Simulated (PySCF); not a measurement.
Isomers of C3H3N, mass 53.027 u with the commonest isotopes. Computed with PySCF 2.14.0, PBE0-D3(BJ)/def2-SVP geometry optimisation, gas phase. One conformer each, none proved a minimum here; rigid rotors.

Problem. Order these by rotational constant B, smallest first.
A. E-propargylimine (`[H]/N=C/C#C`)
B. Z-propargylimine (`[H]/N=C\C#C`)
C. `C=CC#N` (acrylonitrile)
D. `[C-]#[N+]C=C`

Solution. A (4731 MHz), B (4838 MHz), C (4949 MHz), D (5369 MHz).

Problem. Order these by radius of gyration √(Σ m r²/M), smallest first.
A. acrylonitrile (`N#CC=C`)
B. `[C-]#[N+]C=C`
C. E-propargylimine (`[H]/N=C/C#C`)

Solution. B (1.399 Å), A (1.454 Å), C (1.471 Å).

Problem. Order these by rotational constant A, largest first.
A. E-propargylimine, `[H]/N=C/C#C`
B. `[C-]#[N+]C=C`
C. acrylonitrile (`C=CC#N`)
D. Z-propargylimine, `C(#C)/C=N\[H]`

Solution. A (64380 MHz), D (55327 MHz), B (52173 MHz), C (50359 MHz).

```json
{"SMILES": "[C-]#[N+]C=C", "point group": "Cs", "Ia (u·Å²)": "9.69", "Ib (u·Å²)": "94.13", "Ic (u·Å²)": "103.81", "κ": "-0.98", "μa (D)": "3.41", "μb (D)": "0.79", "μc (D)": "0.00"}
{"SMILES": "[H]/N=C/C#C", "point group": "Cs", "Ia (u·Å²)": "7.85", "Ib (u·Å²)": "106.83", "Ic (u·Å²)": "114.68", "κ": "-0.99", "μa (D)": "0.25", "μb (D)": "1.86", "μc (D)": "0.00"}
{"SMILES": "C=CC#N", "point group": "Cs", "Ia (u·Å²)": "10.04", "Ib (u·Å²)": "102.11", "Ic (u·Å²)": "112.15", "κ": "-0.98", "μa (D)": "3.78", "μb (D)": "0.64", "μc (D)": "0.00"}
{"SMILES": "[H]/N=C\\C#C", "point group": "Cs", "Ia (u·Å²)": "9.13", "Ib (u·Å²)": "104.46", "Ic (u·Å²)": "113.60", "κ": "-0.98", "μa (D)": "2.19", "μb (D)": "0.34", "μc (D)": "0.00"}
```

Cost: 4 timed runs behind this (PBE0-D3(BJ)/def2-SVP geometry optimisation; inputs of 7 atoms) took 4 to 14 s of wall time each, on one thread of Arm Neoverse V1 or Intel Xeon Platinum 8259CL (where recorded). Some hosts were shared with other jobs.
